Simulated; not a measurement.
Born–Oppenheimer molecular dynamics of BH4NO (7 atoms, charge 0, multiplicity 1). It starts from a relaxed structure.

Theory: RKS BHLYP-D4/cc-pVDZ.

* ensemble: NVT, Langevin thermostat
* time step: 3 fs
* steps asked: 40
* set temperature: 2000 K
* friction: 0.005 /fs
* seed: 507561

First frame:

```xyz
7
Properties=species:S:1:pos:R:3
B 0.096 -0.194 0.153
N -0.024 0.042 1.522
H -0.909 0.132 1.982
H 0.774 0.133 2.124
O 1.347 -0.305 -0.388
H 1.325 -0.465 -1.326
H -0.897 -0.294 -0.518
```

Problem. What does the run give?

Solution. All steps were run.

```yaml
steps_done: 40
time_covered: 120 fs
mean_temperature_over_the_second_half: 33367111 K
spread_of_the_potential_energy_over_the_second_half: 105.8 meV per atom
mean_potential_energy_of_the_second_half_above_the_start: 5311.5 meV per atom
```

The temperature shot up to 6.2e+07 K, far beyond the bath's, so the integration failed: the time step of 3 fs is too long for the fastest motions that this run met, and the later frames carry no physical meaning.

Problem. What happens to the structure?

Solution. Parted: B1–O5 1.37 → 149.38 Å, B1–H7 1.20 → 77.41 Å, N2–H3 1.00 → 209.50 Å, N2–H4 1.00 → 30.65 Å, O5–H6 0.95 → 2598.35 Å. It ends as BN + H + H + H + H + O. Pairs count as bonded within 1.25 times the sum of covalent radii (0.12 Å more for H–H). Another seed would give other details.

Problem. How do temperature and energy run in time?

Solution. 
```
time (fs)     T (K)  potential energy less start (eV)
        0      1714                             0.000
        3      1099                             1.514
        6      1111                             1.323
        9      2422                             2.504
       12      6086                             8.812
       15      1928                            14.326
       18      3252                            13.423
       21     92186                            21.391
       24  16184956                           158.864
       27  61696630                            32.357
       30  59894987                            32.441
       33  58076169                            29.483
       36  56369803                            34.574
       39  54702216                            34.526
       42  53066595                            37.595
       45  51483761                            38.076
       48  49936079                            38.094
       51  48418189                            37.933
       54  46958734                            37.512
       57  45563165                            36.714
       60  44207376                            36.083
       63  42910257                            37.608
       66  41684101                            36.113
       69  40447624                            37.035
       72  39283046                            37.617
       75  38151359                            37.825
       78  37009923                            37.740
       81  35921060                            37.329
       84  34863098                            36.521
       87  33849562                            36.439
       90  32829281                            37.433
       93  31872397                            36.282
       96  30922689                            37.245
       99  29992475                            37.821
      102  29114822                            38.061
      105  28268386                            38.041
      108  27456383                            37.757
      111  26625675                            37.020
      114  25864857                            36.117
      117  25091315                            38.507
      120  24343638                            36.189
```

The run took 4.1 min on 1 thread of Intel(R) Xeon(R) Platinum 8488C (Sapphire Rapids), with other jobs on the host, peak memory 0.15 GiB.
